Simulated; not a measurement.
# Molecular dynamics of C2H7B

input.yaml

```yaml
crystal:
  periodic: [false, false, false]
  atoms:
    - { symbol: B, position_ang: [-0.010215, 0.249517, -0.042125] }
    - { symbol: H, position_ang: [0.182753, 1.529354, 0.564438] }
    - { symbol: C, position_ang: [1.298712, -0.06349, -0.756252] }
    - { symbol: H, position_ang: [1.541037, -0.182915, -1.834184] }
    - { symbol: H, position_ang: [2.286326, 0.534906, -0.457692] }
    - { symbol: H, position_ang: [1.716015, -1.045945, -0.371764] }
    - { symbol: C, position_ang: [-1.316767, -0.145369, -0.803709] }
    - { symbol: H, position_ang: [-1.491377, -1.175609, -1.43479] }
    - { symbol: H, position_ang: [-2.115811, -0.364698, -0.096296] }
    - { symbol: H, position_ang: [-1.784447, 0.243472, -1.722622] }
basis:
  gaussian: { orbitals: def2-SVP }
hamiltonian:
  xc: r2scan
  dispersion: d4
md:
  timestep: 0.5
  n_steps: 150
  ensemble: nve
  temperature: 500.0
  initial_velocities: maxwell_boltzmann
  seed: 227032
  masses: [{ species: H, mass: 10.0 }]
```

Launched with:

```bash
$ dft run input.yaml --threads 1 --pin off --max-ram 2048MiB --backend cpu --events-out ev --progress --plain --runs-dir out
```

It goes on from the last frame of an earlier run, with new velocities.

Output, in part (one step line in 2, the closing report, with atoms numbered from 0):

```
md step     0: t =     0.00 fs  T =   500.0 K  F+E_penalty+E_count = -2857.91797587 eV  E_kin = 0.517040 eV  conserved = -2857.40093588 eV  (25 SCF iters)
md step     2: t =     1.00 fs  T =   575.6 K  F+E_penalty+E_count = -2857.99617205 eV  E_kin = 0.595205 eV  conserved = -2857.40096661 eV  (30 SCF iters)
md step     4: t =     2.00 fs  T =   716.3 K  F+E_penalty+E_count = -2858.14179269 eV  E_kin = 0.740692 eV  conserved = -2857.40110103 eV  (28 SCF iters)
md step     6: t =     3.00 fs  T =   913.7 K  F+E_penalty+E_count = -2858.34618852 eV  E_kin = 0.944818 eV  conserved = -2857.40137002 eV  (28 SCF iters)
md step     8: t =     4.00 fs  T =  1151.5 K  F+E_penalty+E_count = -2858.59251768 eV  E_kin = 1.190721 eV  conserved = -2857.40179684 eV  (28 SCF iters)
md step    10: t =     5.00 fs  T =  1404.5 K  F+E_penalty+E_count = -2858.85477862 eV  E_kin = 1.452415 eV  conserved = -2857.40236397 eV  (28 SCF iters)
md step    12: t =     6.00 fs  T =  1640.5 K  F+E_penalty+E_count = -2859.09943173 eV  E_kin = 1.696458 eV  conserved = -2857.40297418 eV  (28 SCF iters)
md step    14: t =     7.00 fs  T =  1825.9 K  F+E_penalty+E_count = -2859.29159242 eV  E_kin = 1.888143 eV  conserved = -2857.40344952 eV  (28 SCF iters)
md step    16: t =     8.00 fs  T =  1936.1 K  F+E_penalty+E_count = -2859.40564755 eV  E_kin = 2.002056 eV  conserved = -2857.40359143 eV  (28 SCF iters)
md step    18: t =     9.00 fs  T =  1966.1 K  F+E_penalty+E_count = -2859.43643645 eV  E_kin = 2.033131 eV  conserved = -2857.40330518 eV  (28 SCF iters)
md step    20: t =    10.00 fs  T =  1935.3 K  F+E_penalty+E_count = -2859.40392346 eV  E_kin = 2.001216 eV  conserved = -2857.40270728 eV  (28 SCF iters)
md step    22: t =    11.00 fs  T =  1879.5 K  F+E_penalty+E_count = -2859.34565102 eV  E_kin = 1.943554 eV  conserved = -2857.40209684 eV  (28 SCF iters)
md step    24: t =    12.00 fs  T =  1834.7 K  F+E_penalty+E_count = -2859.29895338 eV  E_kin = 1.897177 eV  conserved = -2857.40177667 eV  (28 SCF iters)
md step    26: t =    13.00 fs  T =  1819.5 K  F+E_penalty+E_count = -2859.28334638 eV  E_kin = 1.881497 eV  conserved = -2857.40184960 eV  (28 SCF iters)
md step    28: t =    14.00 fs  T =  1829.8 K  F+E_penalty+E_count = -2859.29439284 eV  E_kin = 1.892209 eV  conserved = -2857.40218367 eV  (28 SCF iters)
md step    30: t =    15.00 fs  T =  1845.7 K  F+E_penalty+E_count = -2859.31118888 eV  E_kin = 1.908638 eV  conserved = -2857.40255078 eV  (28 SCF iters)
md step    32: t =    16.00 fs  T =  1844.2 K  F+E_penalty+E_count = -2859.30984636 eV  E_kin = 1.907066 eV  conserved = -2857.40278064 eV  (28 SCF iters)
md step    34: t =    17.00 fs  T =  1809.5 K  F+E_penalty+E_count = -2859.27402645 eV  E_kin = 1.871205 eV  conserved = -2857.40282154 eV  (28 SCF iters)
md step    36: t =    18.00 fs  T =  1736.8 K  F+E_penalty+E_count = -2859.19866810 eV  E_kin = 1.795958 eV  conserved = -2857.40270989 eV  (28 SCF iters)
md step    38: t =    19.00 fs  T =  1630.2 K  F+E_penalty+E_count = -2859.08829779 eV  E_kin = 1.685783 eV  conserved = -2857.40251494 eV  (28 SCF iters)
md step    40: t =    20.00 fs  T =  1499.7 K  F+E_penalty+E_count = -2858.95313709 eV  E_kin = 1.550842 eV  conserved = -2857.40229530 eV  (28 SCF iters)
md step    42: t =    21.00 fs  T =  1357.2 K  F+E_penalty+E_count = -2858.80558416 eV  E_kin = 1.403500 eV  conserved = -2857.40208390 eV  (28 SCF iters)
md step    44: t =    22.00 fs  T =  1214.9 K  F+E_penalty+E_count = -2858.65814725 eV  E_kin = 1.256258 eV  conserved = -2857.40188905 eV  (28 SCF iters)
md step    46: t =    23.00 fs  T =  1084.1 K  F+E_penalty+E_count = -2858.52277857 eV  E_kin = 1.121072 eV  conserved = -2857.40170663 eV  (28 SCF iters)
md step    48: t =    24.00 fs  T =   976.2 K  F+E_penalty+E_count = -2858.41101874 eV  E_kin = 1.009492 eV  conserved = -2857.40152694 eV  (28 SCF iters)
md step    50: t =    25.00 fs  T =   902.3 K  F+E_penalty+E_count = -2858.33439196 eV  E_kin = 0.933044 eV  conserved = -2857.40134749 eV  (28 SCF iters)
md step    52: t =    26.00 fs  T =   873.4 K  F+E_penalty+E_count = -2858.30432942 eV  E_kin = 0.903143 eV  conserved = -2857.40118620 eV  (28 SCF iters)
md step    54: t =    27.00 fs  T =   899.1 K  F+E_penalty+E_count = -2858.33087793 eV  E_kin = 0.929790 eV  conserved = -2857.40108784 eV  (28 SCF iters)
md step    56: t =    28.00 fs  T =   985.2 K  F+E_penalty+E_count = -2858.41987936 eV  E_kin = 1.018763 eV  conserved = -2857.40111681 eV  (28 SCF iters)
md step    58: t =    29.00 fs  T =  1129.3 K  F+E_penalty+E_count = -2858.56909318 eV  E_kin = 1.167759 eV  conserved = -2857.40133403 eV  (28 SCF iters)
md step    60: t =    30.00 fs  T =  1318.1 K  F+E_penalty+E_count = -2858.76476729 eV  E_kin = 1.363009 eV  conserved = -2857.40175811 eV  (28 SCF iters)
md step    62: t =    31.00 fs  T =  1526.5 K  F+E_penalty+E_count = -2858.98083703 eV  E_kin = 1.578500 eV  conserved = -2857.40233717 eV  (28 SCF iters)
md step    64: t =    32.00 fs  T =  1720.8 K  F+E_penalty+E_count = -2859.18242664 eV  E_kin = 1.779484 eV  conserved = -2857.40294281 eV  (28 SCF iters)
md step    66: t =    33.00 fs  T =  1866.8 K  F+E_penalty+E_count = -2859.33386231 eV  E_kin = 1.930465 eV  conserved = -2857.40339720 eV  (28 SCF iters)
md step    68: t =    34.00 fs  T =  1939.8 K  F+E_penalty+E_count = -2859.40948115 eV  E_kin = 2.005950 eV  conserved = -2857.40353083 eV  (28 SCF iters)
md step    70: t =    35.00 fs  T =  1934.4 K  F+E_penalty+E_count = -2859.40360126 eV  E_kin = 2.000332 eV  conserved = -2857.40326937 eV  (28 SCF iters)
md step    72: t =    36.00 fs  T =  1868.0 K  F+E_penalty+E_count = -2859.33434018 eV  E_kin = 1.931615 eV  conserved = -2857.40272535 eV  (28 SCF iters)
md step    74: t =    37.00 fs  T =  1773.6 K  F+E_penalty+E_count = -2859.23627199 eV  E_kin = 1.834073 eV  conserved = -2857.40219900 eV  (28 SCF iters)
md step    76: t =    38.00 fs  T =  1683.3 K  F+E_penalty+E_count = -2859.14261576 eV  E_kin = 1.740620 eV  conserved = -2857.40199540 eV  (28 SCF iters)
md step    78: t =    39.00 fs  T =  1610.7 K  F+E_penalty+E_count = -2859.06777495 eV  E_kin = 1.665618 eV  conserved = -2857.40215744 eV  (28 SCF iters)
md step    80: t =    40.00 fs  T =  1549.8 K  F+E_penalty+E_count = -2859.00499012 eV  E_kin = 1.602586 eV  conserved = -2857.40240438 eV  (28 SCF iters)
md step    82: t =    41.00 fs  T =  1488.8 K  F+E_penalty+E_count = -2858.94190660 eV  E_kin = 1.539495 eV  conserved = -2857.40241208 eV  (28 SCF iters)
md step    84: t =    42.00 fs  T =  1427.7 K  F+E_penalty+E_count = -2858.87849475 eV  E_kin = 1.476345 eV  conserved = -2857.40214982 eV  (28 SCF iters)
md step    86: t =    43.00 fs  T =  1379.9 K  F+E_penalty+E_count = -2858.82878100 eV  E_kin = 1.426878 eV  conserved = -2857.40190341 eV  (28 SCF iters)
md step    88: t =    44.00 fs  T =  1357.0 K  F+E_penalty+E_count = -2858.80520637 eV  E_kin = 1.403251 eV  conserved = -2857.40195519 eV  (28 SCF iters)
md step    90: t =    45.00 fs  T =  1354.7 K  F+E_penalty+E_count = -2858.80313059 eV  E_kin = 1.400840 eV  conserved = -2857.40229016 eV  (27 SCF iters)
md step    92: t =    46.00 fs  T =  1352.8 K  F+E_penalty+E_count = -2858.80154819 eV  E_kin = 1.398892 eV  conserved = -2857.40265652 eV  (28 SCF iters)
md step    94: t =    47.00 fs  T =  1329.2 K  F+E_penalty+E_count = -2858.77737071 eV  E_kin = 1.374547 eV  conserved = -2857.40282360 eV  (28 SCF iters)
md step    96: t =    48.00 fs  T =  1273.2 K  F+E_penalty+E_count = -2858.71930400 eV  E_kin = 1.316590 eV  conserved = -2857.40271371 eV  (28 SCF iters)
md step    98: t =    49.00 fs  T =  1190.3 K  F+E_penalty+E_count = -2858.63320744 eV  E_kin = 1.230841 eV  conserved = -2857.40236668 eV  (27 SCF iters)
md step   100: t =    50.00 fs  T =  1100.6 K  F+E_penalty+E_count = -2858.53998209 eV  E_kin = 1.138098 eV  conserved = -2857.40188447 eV  (28 SCF iters)
md step   102: t =    51.00 fs  T =  1032.6 K  F+E_penalty+E_count = -2858.46915071 eV  E_kin = 1.067743 eV  conserved = -2857.40140804 eV  (28 SCF iters)
md step   104: t =    52.00 fs  T =  1014.1 K  F+E_penalty+E_count = -2858.44978924 eV  E_kin = 1.048684 eV  conserved = -2857.40110487 eV  (28 SCF iters)
md step   106: t =    53.00 fs  T =  1062.9 K  F+E_penalty+E_count = -2858.50021762 eV  E_kin = 1.099109 eV  conserved = -2857.40110853 eV  (28 SCF iters)
md step   108: t =    54.00 fs  T =  1178.4 K  F+E_penalty+E_count = -2858.62005058 eV  E_kin = 1.218604 eV  conserved = -2857.40144665 eV  (28 SCF iters)
md step   110: t =    55.00 fs  T =  1341.0 K  F+E_penalty+E_count = -2858.78870007 eV  E_kin = 1.386685 eV  conserved = -2857.40201524 eV  (28 SCF iters)
md step   112: t =    56.00 fs  T =  1517.3 K  F+E_penalty+E_count = -2858.97164558 eV  E_kin = 1.569021 eV  conserved = -2857.40262502 eV  (28 SCF iters)
md step   114: t =    57.00 fs  T =  1671.8 K  F+E_penalty+E_count = -2859.13187250 eV  E_kin = 1.728801 eV  conserved = -2857.40307162 eV  (28 SCF iters)
md step   116: t =    58.00 fs  T =  1778.2 K  F+E_penalty+E_count = -2859.24200334 eV  E_kin = 1.838777 eV  conserved = -2857.40322611 eV  (28 SCF iters)
md step   118: t =    59.00 fs  T =  1826.7 K  F+E_penalty+E_count = -2859.29201318 eV  E_kin = 1.888924 eV  conserved = -2857.40308941 eV  (26 SCF iters)
md step   120: t =    60.00 fs  T =  1824.0 K  F+E_penalty+E_count = -2859.28900707 eV  E_kin = 1.886196 eV  conserved = -2857.40281143 eV  (28 SCF iters)
md step   122: t =    61.00 fs  T =  1785.1 K  F+E_penalty+E_count = -2859.24853911 eV  E_kin = 1.845938 eV  conserved = -2857.40260107 eV  (28 SCF iters)
md step   124: t =    62.00 fs  T =  1721.6 K  F+E_penalty+E_count = -2859.18279848 eV  E_kin = 1.780234 eV  conserved = -2857.40256440 eV  (28 SCF iters)
md step   126: t =    63.00 fs  T =  1636.3 K  F+E_penalty+E_count = -2859.09467389 eV  E_kin = 1.692055 eV  conserved = -2857.40261934 eV  (28 SCF iters)
md step   128: t =    64.00 fs  T =  1527.7 K  F+E_penalty+E_count = -2858.98231657 eV  E_kin = 1.579741 eV  conserved = -2857.40257593 eV  (28 SCF iters)
md step   130: t =    65.00 fs  T =  1399.7 K  F+E_penalty+E_count = -2858.84972317 eV  E_kin = 1.447413 eV  conserved = -2857.40231061 eV  (28 SCF iters)
md step   132: t =    66.00 fs  T =  1268.4 K  F+E_penalty+E_count = -2858.71351070 eV  E_kin = 1.311624 eV  conserved = -2857.40188694 eV  (28 SCF iters)
md step   134: t =    67.00 fs  T =  1158.0 K  F+E_penalty+E_count = -2858.59895930 eV  E_kin = 1.197432 eV  conserved = -2857.40152699 eV  (28 SCF iters)
md step   136: t =    68.00 fs  T =  1088.6 K  F+E_penalty+E_count = -2858.52712723 eV  E_kin = 1.125688 eV  conserved = -2857.40143904 eV  (28 SCF iters)
md step   138: t =    69.00 fs  T =  1065.0 K  F+E_penalty+E_count = -2858.50290212 eV  E_kin = 1.101258 eV  conserved = -2857.40164388 eV  (28 SCF iters)
md step   140: t =    70.00 fs  T =  1075.1 K  F+E_penalty+E_count = -2858.51368635 eV  E_kin = 1.111715 eV  conserved = -2857.40197145 eV  (28 SCF iters)
md step   142: t =    71.00 fs  T =  1099.4 K  F+E_penalty+E_count = -2858.53911526 eV  E_kin = 1.136906 eV  conserved = -2857.40220922 eV  (28 SCF iters)
md step   144: t =    72.00 fs  T =  1123.1 K  F+E_penalty+E_count = -2858.56357445 eV  E_kin = 1.161329 eV  conserved = -2857.40224505 eV  (28 SCF iters)
md step   146: t =    73.00 fs  T =  1142.3 K  F+E_penalty+E_count = -2858.58328137 eV  E_kin = 1.181185 eV  conserved = -2857.40209656 eV  (28 SCF iters)
md step   148: t =    74.00 fs  T =  1164.2 K  F+E_penalty+E_count = -2858.60569364 eV  E_kin = 1.203829 eV  conserved = -2857.40186422 eV  (28 SCF iters)
md step   150: t =    75.00 fs  T =  1201.1 K  F+E_penalty+E_count = -2858.64368995 eV  E_kin = 1.242019 eV  conserved = -2857.40167057 eV  (26 SCF iters)
Total energy: -2858.64369946 eV, -105.0532182968 hartree
Atom 0 at    -0.140598     0.522956    -0.425403 Å, force     3.831661    -0.712991     4.315318 eV/Å
Atom 1 at    -0.202455     1.369796     0.654919 Å, force    -0.199520    -0.886660    -2.295467 eV/Å
Atom 2 at     1.450018    -0.067537    -0.711784 Å, force    -0.624988     1.310506    -0.292405 eV/Å
Atom 3 at     1.389262    -0.361198    -1.755205 Å, force     0.340705     0.032626    -1.075841 eV/Å
Atom 4 at     2.427974     0.574958    -0.586718 Å, force    -1.969294    -1.035548     0.056851 eV/Å
Atom 5 at     1.593747    -1.105393    -0.302296 Å, force    -0.272252     0.804910     0.483544 eV/Å
Atom 6 at    -1.389344    -0.250800    -0.820054 Å, force     0.707268    -3.102718     0.978690 eV/Å
Atom 7 at    -1.189054    -1.090744    -1.600530 Å, force    -0.305725     0.586534     1.737087 eV/Å
Atom 8 at    -2.049080    -0.512390     0.143876 Å, force     0.793373     0.902555    -2.667039 eV/Å
Atom 9 at    -1.589517     0.499443    -1.526411 Å, force    -2.301230     2.100787    -1.240739 eV/Å
Dipole moment:    -0.092383    -0.095937    -0.196519 e Å
```

The run went to its last step. The conserved energy stayed within 0.27 meV per atom of its start (net change -0.074 meV per atom), so the integration is sound. The kinetic energy rose, since the run started high on the potential surface and went downhill. A run of 0.075 ps of so small a system gives no equilibrium averages.

The same pairs are bonded in the first frame and the last. Pairs count as bonded within 1.25 times the sum of covalent radii (0.12 Å more for H–H).

Last frame:

```xyz
10
Properties=species:S:1:pos:R:3
B -0.141 0.523 -0.425
H -0.203 1.370 0.655
C 1.450 -0.068 -0.712
H 1.389 -0.361 -1.755
H 2.428 0.575 -0.587
H 1.594 -1.105 -0.302
C -1.389 -0.251 -0.820
H -1.189 -1.091 -1.601
H -2.049 -0.512 0.144
H -1.589 0.499 -1.526
```

Run time: 12 min on 1 thread of Arm Neoverse N1 (shared host), peak memory 0.14 GiB.
